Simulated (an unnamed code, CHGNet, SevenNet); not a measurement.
**CaCl2 (Pnnm, No. 58): formation enthalpy by level of theory**

No measured value is used here. The values are static-lattice 0 K energies relative to fcc Ca and the Cl2 molecule, with no zero-point or thermal term.

```tsv
level (code)	value (eV/atom)
CHGNet 0.3.0 (CHGNet)	-2.803
CHGNet-r²SCAN (CHGNet)	-2.786
SevenNet-0 (SevenNet)	-2.494
LDA (unnamed code)	-2.628
PBE (unnamed code)	-2.449
PBEsol (unnamed code)	-2.464
PBE-D3(BJ) (unnamed code)	-2.569
PBE-D4 (unnamed code)	-2.605
rVV10 (unnamed code)	-2.647
r²SCAN (unnamed code)	-2.739
r²SCAN-D4 (unnamed code)	-2.794
r²SCAN+rVV10 (unnamed code)	-2.798
```

CHGNet 0.3.0, CHGNet-r²SCAN, SevenNet-0: a reference is a gas molecule, outside the model's training data. CHGNet 0.3.0: the energies of CHGNet 0.3.0 hold corrections fitted to measured formation enthalpies. Each level is taken at its own relaxed cell. PBE-D4, r²SCAN-D4: a distance in the relaxed geometry lies near a switch of the dispersion term, which can move the cell. The unnamed code's density-functional and Hartree–Fock values are scalar-relativistic unless marked +SOC, with PAW data made under PBE.

Machine-learned potentials (CHGNet 0.3.0, CHGNet-r²SCAN, SevenNet-0) are trained on DFT data, which may include these solids.

The unnamed code is a program for electronic structure.
